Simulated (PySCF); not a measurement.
# C5H7F: core binding energies at several levels of theory, part 2 of 4

PySCF 2.14.0. Atoms count from 0. The steps go on from the part before.

## (5) Core holes by ΔSCF: PBE0, X2C

The job: settings as JSON, then the geometry in Å.

```
{"job": {"kind": "xps", "xc": "PBE0"}, "charge": 0, "multiplicity": 1}
C      2.436521    -0.536701     0.481755
C      1.314635    -0.360305     0.061208
C     -0.046363    -0.132659    -0.417781
C     -1.077333    -0.960590     0.349732
C     -0.366505     1.358602    -0.356045
F     -1.612567     1.585272    -0.882186
H      3.433516    -0.699229     0.847991
H     -0.083914    -0.421958    -1.483967
H     -0.882227    -2.035796     0.235065
H     -1.046283    -0.719254     1.423150
H     -2.084689    -0.740411    -0.029696
H     -0.352748     1.708064     0.690864
H      0.374819     1.937448    -0.930886
```

Method: delta-SCF UKS PBE0, pcX-2 on the ionised atom, pcseg-1 elsewhere, spin-free X2C.

The program printed:

```text
ground state, core basis on atom 0 (C), 150 functions
  cycle   1  E = -294.24560541  |g| = 4.91e-01
  cycle   2  E = -294.22939359  |g| = 5.96e-01
  cycle   3  E = -294.29345518  |g| = 1.00e-01
  cycle   4  E = -294.29500003  |g| = 5.37e-02
  cycle   5  E = -294.29565517  |g| = 1.77e-02
  cycle   6  E = -294.29572404  |g| = 2.66e-03
  cycle   7  E = -294.29572671  |g| = 6.52e-04
  cycle   8  E = -294.29572636  |g| = 9.33e-05
  E(ground) = -294.29564813 Eh
hole in C 1s of atom 0
  cycle   1  E = -283.07132132  |g| = 1.51e+00
  cycle   2  E = -282.34627249  |g| = 1.80e+00
  cycle   3  E = -283.65155516  |g| = 4.12e-01
  cycle   4  E = -283.62870043  |g| = 2.45e-01
  cycle   5  E = -283.63380177  |g| = 1.32e-01
  cycle   6  E = -283.63491454  |g| = 8.46e-02
  cycle   7  E = -283.63635896  |g| = 3.50e-02
  cycle   8  E = -283.63670131  |g| = 1.05e-02
  cycle   9  E = -283.63678503  |g| = 4.24e-03
  cycle  10  E = -283.63681873  |g| = 3.03e-03
  cycle  11  E = -283.63683400  |g| = 9.27e-04
  cycle  12  E = -283.63683505  |g| = 3.48e-04
  E(ion) = -283.63671764 Eh   <S^2> = 0.7937   hole on atom = 1.000   binding energy = 290.044 eV
ground state, core basis on atom 1 (C), 150 functions
  cycle   1  E = -294.29666421  |g| = 6.17e-02
  cycle   2  E = -294.29620145  |g| = 4.90e-02
  cycle   3  E = -294.29629948  |g| = 4.46e-02
  cycle   4  E = -294.29679298  |g| = 2.00e-03
  cycle   5  E = -294.29679304  |g| = 1.76e-04
  E(ground) = -294.29669426 Eh
hole in C 1s of atom 1
  cycle   1  E = -283.06349189  |g| = 1.52e+00
  cycle   2  E = -282.29513723  |g| = 1.87e+00
  cycle   3  E = -283.41088090  |g| = 6.88e-01
  cycle   4  E = -283.58681777  |g| = 2.48e-01
  cycle   5  E = -283.61825477  |g| = 5.58e-02
  cycle   6  E = -283.61998628  |g| = 1.30e-02
  cycle   7  E = -283.62020398  |g| = 6.33e-03
  cycle   8  E = -283.62034853  |g| = 4.09e-03
  cycle   9  E = -283.62042955  |g| = 2.19e-03
  cycle  10  E = -283.62043659  |g| = 6.75e-04
  cycle  11  E = -283.62043730  |g| = 2.71e-04
  E(ion) = -283.62029267 Eh   <S^2> = 0.8078   hole on atom = 1.000   binding energy = 290.520 eV
ground state, core basis on atom 2 (C), 150 functions
  cycle   1  E = -294.29395466  |g| = 5.94e-02
  cycle   2  E = -294.29394127  |g| = 1.89e-02
  cycle   3  E = -294.29394852  |g| = 1.80e-02
  cycle   4  E = -294.29401757  |g| = 4.55e-03
  cycle   5  E = -294.29402413  |g| = 4.11e-04
  E(ground) = -294.29388338 Eh
hole in C 1s of atom 2
  cycle   1  E = -283.03156271  |g| = 1.52e+00
  cycle   2  E = -282.40621712  |g| = 1.79e+00
  cycle   3  E = -283.47144764  |g| = 4.97e-01
  cycle   4  E = -283.51755425  |g| = 3.75e-01
  cycle   5  E = -283.58654152  |g| = 4.88e-02
  cycle   6  E = -283.58748272  |g| = 1.89e-02
  cycle   7  E = -283.58760528  |g| = 4.56e-03
  cycle   8  E = -283.58761633  |g| = 1.48e-03
  cycle   9  E = -283.58762019  |g| = 5.62e-04
  cycle  10  E = -283.58762061  |g| = 2.40e-04
  E(ion) = -283.58746287 Eh   <S^2> = 0.7629   hole on atom = 1.000   binding energy = 291.337 eV
ground state, core basis on atom 3 (C), 150 functions
  cycle   1  E = -294.29139677  |g| = 5.94e-02
  cycle   2  E = -294.29135669  |g| = 2.20e-02
  cycle   3  E = -294.29130882  |g| = 2.59e-02
  cycle   4  E = -294.29145530  |g| = 7.52e-03
  cycle   5  E = -294.29146984  |g| = 4.99e-04
  E(ground) = -294.29143823 Eh
hole in C 1s of atom 3
  cycle   1  E = -283.06854569  |g| = 1.51e+00
  cycle   2  E = -282.69546392  |g| = 1.60e+00
  cycle   3  E = -283.57410168  |g| = 3.16e-01
  cycle   4  E = -283.57731685  |g| = 2.88e-01
  cycle   5  E = -283.61930149  |g| = 3.69e-02
  cycle   6  E = -283.61995290  |g| = 9.32e-03
  cycle   7  E = -283.62000164  |g| = 2.49e-03
  cycle   8  E = -283.62000729  |g| = 1.45e-03
  cycle   9  E = -283.62000825  |g| = 6.23e-04
  cycle  10  E = -283.62000862  |g| = 2.75e-04
  E(ion) = -283.61997151 Eh   <S^2> = 0.7631   hole on atom = 1.000   binding energy = 290.385 eV
ground state, core basis on atom 4 (C), 150 functions
  cycle   1  E = -294.29573596  |g| = 6.07e-02
  cycle   2  E = -294.29568672  |g| = 2.83e-02
  cycle   3  E = -294.29572983  |g| = 2.43e-02
  cycle   4  E = -294.29583381  |g| = 5.64e-03
  cycle   5  E = -294.29584235  |g| = 9.99e-04
  cycle   6  E = -294.29584233  |g| = 1.60e-04
  E(ground) = -294.29565605 Eh
hole in C 1s of atom 4
  cycle   1  E = -282.99386339  |g| = 1.51e+00
  cycle   2  E = -280.17171381  |g| = 2.48e+00
  cycle   3  E = -283.18867616  |g| = 8.63e-01
  cycle   4  E = -283.49001937  |g| = 3.63e-01
  cycle   5  E = -283.53218802  |g| = 1.38e-01
  cycle   6  E = -283.53713859  |g| = 7.57e-02
  cycle   7  E = -283.53977272  |g| = 2.14e-02
  cycle   8  E = -283.53999308  |g| = 5.05e-03
  cycle   9  E = -283.54000844  |g| = 1.56e-03
  cycle  10  E = -283.54001055  |g| = 7.80e-04
  cycle  11  E = -283.54001097  |g| = 2.28e-04
  E(ion) = -283.53987883 Eh   <S^2> = 0.7652   hole on atom = 1.000   binding energy = 292.680 eV
ground state, core basis on atom 5 (F), 150 functions
  cycle   1  E = -294.34273650  |g| = 1.10e-01
  cycle   2  E = -294.34258093  |g| = 4.69e-02
  cycle   3  E = -294.34260211  |g| = 4.60e-02
  cycle   4  E = -294.34289865  |g| = 8.95e-04
  cycle   5  E = -294.34289808  |g| = 2.98e-04
  E(ground) = -294.34306455 Eh
hole in F 1s of atom 5
  cycle   1  E = -268.02580966  |g| = 2.59e+00
  cycle   2  E = -267.56582913  |g| = 2.27e+00
  cycle   3  E = -268.72581106  |g| = 6.14e-01
  cycle   4  E = -268.86445997  |g| = 3.37e-01
  cycle   5  E = -268.90617165  |g| = 1.92e-01
  cycle   6  E = -268.92420114  |g| = 4.18e-02
  cycle   7  E = -268.92498788  |g| = 5.18e-03
  cycle   8  E = -268.92500227  |g| = 1.85e-03
  cycle   9  E = -268.92500404  |g| = 3.95e-04
  E(ion) = -268.92524091 Eh   <S^2> = 0.7554   hole on atom = 1.000   binding energy = 691.654 eV
```

Wall time 48 s (1 thread of Arm Neoverse V1, shared host); peak memory 0.67 GiB.

The holes in one table. −ε is the ground-state orbital energy:

| hole | stands for | environment | ΔSCF (eV) | −ε (eV) | ⟨S²⟩ |
| --- | --- | --- | --- | --- | --- |
| C1s on C0 | C0 | terminal alkyne carbon | 290.04 | 278.4 | 0.794 |
| C1s on C1 | C1 | alkyne carbon | 290.52 | 278.7 | 0.808 |
| C1s on C2 | C2 | propargylic sp3 CH | 291.34 | 279.5 | 0.763 |
| C1s on C3 | C3 | methyl carbon | 290.39 | 278.4 | 0.763 |
| C1s on C4 | C4 | sp3 CH2 bonded to F | 292.68 | 280.6 | 0.765 |
| F1s on F5 | F5 | fluorine on an sp3 carbon | 691.65 | 674.3 | 0.755 |

## (6) X-ray photoelectron lines: PBE, X2C

Same as in step 5 but for these lines:

```diff
@@ -1,2 +1,2 @@
-{"job": {"kind": "xps", "xc": "PBE0"}, "charge": 0, "multiplicity": 1}
+{"job": {"kind": "xps", "xc": "PBE"}, "charge": 0, "multiplicity": 1}
 C      2.436521    -0.536701     0.481755
```

Level: delta-SCF UKS PBE, pcX-2 on the ionised atom, pcseg-1 elsewhere, spin-free X2C.

The program printed:

```text
ground state, core basis on atom 0 (C), 150 functions
  cycle   1  E = -294.19656171  |g| = 5.80e-01
  cycle   2  E = -294.12008442  |g| = 8.45e-01
  cycle   3  E = -294.27069390  |g| = 1.48e-01
  cycle   4  E = -294.27347789  |g| = 8.66e-02
  cycle   5  E = -294.27507592  |g| = 3.66e-02
  cycle   6  E = -294.27538681  |g| = 4.60e-03
  cycle   7  E = -294.27539203  |g| = 1.84e-03
  cycle   8  E = -294.27539123  |g| = 2.51e-04
  E(ground) = -294.27530012 Eh
hole in C 1s of atom 0
  cycle   1  E = -283.06677414  |g| = 1.52e+00
  cycle   2  E = -277.77062766  |g| = 3.29e+00
  cycle   3  E = -282.89521977  |g| = 1.30e+00
  cycle   4  E = -283.36651469  |g| = 7.68e-01
  cycle   5  E = -283.53106273  |g| = 4.65e-01
  cycle   6  E = -283.62967721  |g| = 7.32e-02
  cycle   7  E = -283.63286387  |g| = 3.19e-02
  cycle   8  E = -283.63310369  |g| = 1.76e-02
  cycle   9  E = -283.63324576  |g| = 3.03e-03
  cycle  10  E = -283.63325215  |g| = 1.34e-03
  cycle  11  E = -283.63325452  |g| = 6.72e-04
  cycle  12  E = -283.63325446  |g| = 3.37e-04
  E(ion) = -283.63311523 Eh   <S^2> = 0.7771   hole on atom = 1.000   binding energy = 289.589 eV
ground state, core basis on atom 1 (C), 150 functions
  cycle   1  E = -294.27595386  |g| = 7.71e-02
  cycle   2  E = -294.27420642  |g| = 8.80e-02
  cycle   3  E = -294.27434784  |g| = 8.42e-02
  cycle   4  E = -294.27613437  |g| = 8.80e-03
  cycle   5  E = -294.27615718  |g| = 7.06e-04
  cycle   6  E = -294.27615736  |g| = 2.37e-04
  E(ground) = -294.27603839 Eh
hole in C 1s of atom 1
  cycle   1  E = -283.05896788  |g| = 1.53e+00
  cycle   2  E = -278.64914572  |g| = 3.26e+00
  cycle   3  E = -282.99317531  |g| = 1.17e+00
  cycle   4  E = -283.33689457  |g| = 8.01e-01
  cycle   5  E = -283.53466482  |g| = 4.24e-01
  cycle   6  E = -283.60707265  |g| = 1.26e-01
  cycle   7  E = -283.61582634  |g| = 4.44e-02
  cycle   8  E = -283.61664347  |g| = 1.10e-02
  cycle   9  E = -283.61671444  |g| = 2.73e-03
  cycle  10  E = -283.61672258  |g| = 1.63e-03
  cycle  11  E = -283.61672597  |g| = 8.72e-04
  cycle  12  E = -283.61672762  |g| = 2.92e-04
  E(ion) = -283.61655330 Eh   <S^2> = 0.7821   hole on atom = 1.000   binding energy = 290.059 eV
ground state, core basis on atom 2 (C), 150 functions
  cycle   1  E = -294.27291673  |g| = 7.37e-02
  cycle   2  E = -294.27280214  |g| = 2.94e-02
  cycle   3  E = -294.27269850  |g| = 3.60e-02
  cycle   4  E = -294.27295606  |g| = 1.29e-02
  cycle   5  E = -294.27300068  |g| = 1.53e-03
  cycle   6  E = -294.27300013  |g| = 2.53e-04
  E(ground) = -294.27282981 Eh
hole in C 1s of atom 2
  cycle   1  E = -283.02451420  |g| = 1.53e+00
  cycle   2  E = -281.53444295  |g| = 2.33e+00
  cycle   3  E = -283.27864188  |g| = 7.85e-01
  cycle   4  E = -283.35447665  |g| = 6.57e-01
  cycle   5  E = -283.57480159  |g| = 1.30e-01
  cycle   6  E = -283.58067619  |g| = 6.64e-02
  cycle   7  E = -283.58209776  |g| = 1.35e-02
  cycle   8  E = -283.58218478  |g| = 2.84e-03
  cycle   9  E = -283.58218938  |g| = 6.13e-04
  cycle  10  E = -283.58218881  |g| = 2.57e-04
  E(ion) = -283.58199992 Eh   <S^2> = 0.7604   hole on atom = 1.000   binding energy = 290.912 eV
ground state, core basis on atom 3 (C), 150 functions
  cycle   1  E = -294.27115780  |g| = 7.36e-02
  cycle   2  E = -294.27098835  |g| = 3.32e-02
  cycle   3  E = -294.27059757  |g| = 5.15e-02
  cycle   4  E = -294.27114275  |g| = 1.97e-02
  cycle   5  E = -294.27124326  |g| = 1.50e-03
  cycle   6  E = -294.27124315  |g| = 3.14e-04
  E(ground) = -294.27121996 Eh
hole in C 1s of atom 3
  cycle   1  E = -283.06089850  |g| = 1.52e+00
  cycle   2  E = -281.95030725  |g| = 2.09e+00
  cycle   3  E = -283.46003914  |g| = 5.55e-01
  cycle   4  E = -283.37213717  |g| = 6.65e-01
  cycle   5  E = -283.60730937  |g| = 1.14e-01
  cycle   6  E = -283.61339482  |g| = 3.64e-02
  cycle   7  E = -283.61403813  |g| = 7.33e-03
  cycle   8  E = -283.61406102  |g| = 2.59e-03
  cycle   9  E = -283.61406443  |g| = 7.85e-04
  cycle  10  E = -283.61406433  |g| = 3.97e-04
  E(ion) = -283.61403022 Eh   <S^2> = 0.7606   hole on atom = 1.000   binding energy = 289.997 eV
ground state, core basis on atom 4 (C), 150 functions
  cycle   1  E = -294.27513281  |g| = 7.62e-02
  cycle   2  E = -294.27476430  |g| = 5.38e-02
  cycle   3  E = -294.27485858  |g| = 4.85e-02
  cycle   4  E = -294.27521580  |g| = 1.73e-02
  cycle   5  E = -294.27529085  |g| = 2.69e-03
  cycle   6  E = -294.27529164  |g| = 4.31e-04
  E(ground) = -294.27503875 Eh
hole in C 1s of atom 4
  cycle   1  E = -282.98918154  |g| = 1.52e+00
  cycle   2  E = -279.20452289  |g| = 2.89e+00
  cycle   3  E = -282.52405453  |g| = 1.52e+00
  cycle   4  E = -283.46340688  |g| = 4.44e-01
  cycle   5  E = -283.49965419  |g| = 3.18e-01
  cycle   6  E = -283.52970989  |g| = 1.24e-01
  cycle   7  E = -283.53613854  |g| = 5.06e-02
  cycle   8  E = -283.53736172  |g| = 1.23e-02
  cycle   9  E = -283.53743683  |g| = 3.02e-03
  cycle  10  E = -283.53744120  |g| = 5.35e-04
  cycle  11  E = -283.53744179  |g| = 1.91e-04
  E(ion) = -283.53725398 Eh   <S^2> = 0.7621   hole on atom = 1.000   binding energy = 292.190 eV
ground state, core basis on atom 5 (F), 150 functions
  cycle   1  E = -294.32194454  |g| = 1.38e-01
  cycle   2  E = -294.32128494  |g| = 7.77e-02
  cycle   3  E = -294.32099763  |g| = 8.96e-02
  cycle   4  E = -294.32215696  |g| = 7.93e-03
  cycle   5  E = -294.32217205  |g| = 1.91e-03
  cycle   6  E = -294.32217151  |g| = 2.85e-04
  E(ground) = -294.32238052 Eh
hole in F 1s of atom 5
  cycle   1  E = -268.01045864  |g| = 2.61e+00
  cycle   2  E = -266.01963662  |g| = 2.80e+00
  cycle   3  E = -267.67395255  |g| = 1.47e+00
  cycle   4  E = -268.79497626  |g| = 5.16e-01
  cycle   5  E = -268.66502645  |g| = 6.79e-01
  cycle   6  E = -268.90261976  |g| = 1.49e-01
  cycle   7  E = -268.91235102  |g| = 3.61e-02
  cycle   8  E = -268.91294297  |g| = 8.41e-03
  cycle   9  E = -268.91297404  |g| = 1.67e-03
  cycle  10  E = -268.91297589  |g| = 5.72e-04
  cycle  11  E = -268.91297612  |g| = 1.05e-04
  E(ion) = -268.91328281 Eh   <S^2> = 0.7545   hole on atom = 1.000   binding energy = 691.417 eV
```

Run time: 27 s. Hardware: 1 thread of Arm Neoverse V1, shared host; peak memory 0.59 GiB.

Binding energies by hole, beside the orbital energy of the ground state; the difference holds orbital relaxation and, for a density functional, its self-interaction error:

| hole | stands for | environment | ΔSCF (eV) | −ε (eV) | ⟨S²⟩ |
| --- | --- | --- | --- | --- | --- |
| C1s on C0 | C0 | terminal alkyne carbon | 289.59 | 269.1 | 0.777 |
| C1s on C1 | C1 | alkyne carbon | 290.06 | 269.3 | 0.782 |
| C1s on C2 | C2 | propargylic sp3 CH | 290.91 | 270.2 | 0.760 |
| C1s on C3 | C3 | methyl carbon | 290.00 | 269.2 | 0.761 |
| C1s on C4 | C4 | sp3 CH2 bonded to F | 292.19 | 271.2 | 0.762 |
| F1s on F5 | F5 | fluorine on an sp3 carbon | 691.42 | 660.3 | 0.754 |

(Continued in part 3 of 4.)
